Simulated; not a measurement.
Structure relaxation of AsS2

Computed with DFT PBE, scalar-relativistic, plane waves, PAW. Cutoff 420 eV, Γ-centred k mesh, Gaussian smearing, no spin polarisation in the final step.

This is the end of a relaxation of cell and atoms.

```
As S
1.0
    -2.99861    2.99861    3.15985
     2.99861   -2.99861    3.15985
     2.99861    2.99861   -3.15985
As S
2 4
Direct
  0.75000 0.75000 0.00000
  0.25000 0.25000 0.00000
  0.12314 0.62314 0.74628
  0.62314 0.87686 0.50000
  0.87686 0.37686 0.25372
  0.37686 0.12314 0.50000
```

Formation energies are uncorrected and refer to the elements' standard structures at the same level.

Q: What space group does it have?

A: I4/mcm (No. 140). Conventional cell: a = 5.997 Å, c = 6.320 Å. Around As lie 8 S at 2.85 Å and 2 As at 3.16 Å; around S lie 1 S at 2.09 Å.

Q: What is its formation energy per atom?

A: 0.39 eV/atom.

Q: Is it a metal?

A: Yes, bands cross the Fermi level on the 10×10×10 mesh.

The final run used a 10×10×10 mesh on its 6-atom cell and 0.10 eV smearing. For metals, differences of a few meV/atom aren't resolved. The cell came from a trial start, so AsS2 may not exist in this structure.

Cost: 3 runs of about 1.5 core-minutes in all, on Intel Xeon 6975P-C (Granite Rapids) (shared hosts).